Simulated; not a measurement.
Input file for the program: R-CCSD(T)/aug-cc-pV(D+d)Z on CH4 (SMILES C) with ghost functions, monomers drawn apart or pushed together. Files ending in .json are basis or fitting sets from the Basis Set Exchange.

Input:
```yaml
crystal:
  periodic: [false, false, false]
  atoms:
    - {symbol: C, position_ang: [0.24644913, -0.12175868, 4.15905468]}
    - {symbol: H, position_ang: [1.29661150, -0.41258442, 4.17501628]}
    - {symbol: H, position_ang: [0.13803614, 0.82971244, 3.64059613]}
    - {symbol: H, position_ang: [-0.34019596, -0.88570871, 3.65004538]}
    - {symbol: H, position_ang: [-0.11166183, -0.01887155, 5.18226126]}
basis:
  gaussian:
    orbitals: aug-cc-pV_D+d_Z.json
    ghost_atoms:
      - {symbol: N, position_ang: [0.90593369, -0.37906247, 0.20636349]}
      - {symbol: Si, position_ang: [-0.65187875, 0.32617678, -0.00569598]}
      - {symbol: H, position_ang: [1.67970761, -0.06614599, -0.35850819]}
      - {symbol: H, position_ang: [1.21718695, -0.64689002, 1.12679644]}
      - {symbol: H, position_ang: [-0.84033118, 1.67411415, 0.59908351]}
      - {symbol: H, position_ang: [-0.88567940, 0.45438891, -1.46268560]}
      - {symbol: H, position_ang: [-1.66176559, -0.56852935, 0.60476032]}
magnetization: {spin_polarized: false}
correlation: {method: ccsd_t, electrons: outside_noble_gas}
scf: {lower_state_search: off}
```

The log:

```
WARN dft: RAYON_NUM_THREADS=1 ignored (pool sized by the plan → 1); use --threads N
Functional definition: HF
these checks for a lower state are left out or cut short: stability, starts, cluster_reference, orbital_swaps, neighbouring_geometries, increment
integrals: 0.42 GiB planned
1291 factors; integrals over basis functions are off by at most 1.8e-3 eV
mean field: 0.30 GiB planned
mean field evaluation 1: about -1092.4832 eV, gradient 2.4e1 eV
mean field evaluation 2: about -1092.4832 eV, gradient 2.4e1 eV
mean field evaluation 4: about -1093.8807 eV, gradient 1.5e0 eV
mean field evaluation 8: about -1093.8922 eV, gradient 1.9e-4 eV
mean field -1093.89223332 eV, -40.1997981078 hartree, gradient 9.1e-7 eV, S^2 0.000000; 0 other end points of the search recorded, 0 dependent functions left out
1 core orbitals not correlated
reference -1093.89223332 eV, -40.1997981078 hartree; 4, 4 occupied and 154, 154 virtual orbitals, 1291 factors
second order -4.57705330 eV of doubles, -0.00000000 eV of singles
coupled cluster: 1.47 GiB planned
cycle   1  -5.05071332 eV  change   -4.7e-1 eV  update   4.2e-2
cycle   2  -5.20037704 eV  change   -1.5e-1 eV  update   1.3e-2
cycle   3  -5.21131854 eV  change   -1.1e-2 eV  update   3.0e-3
cycle   4  -5.21157963 eV  change   -2.6e-4 eV  update   8.0e-4
cycle   5  -5.21156715 eV  change    1.2e-5 eV  update   2.0e-4
cycle   6  -5.21160109 eV  change   -3.4e-5 eV  update   5.9e-5
cycle   7  -5.21161755 eV  change   -1.6e-5 eV  update   1.4e-5
cycle   8  -5.21162215 eV  change   -4.6e-6 eV  update   4.1e-6
perturbative correction -0.12299020 eV, -0.0045198065 hartree
Total energy: -1099.22684568 eV, -40.3958414958 hartree
Checks for a lower state left out: stability, starts, cluster_reference, orbital_swaps, neighbouring_geometries, increment
```

The calculation finished and met its thresholds.

Cost: around 10 core-seconds (rough).
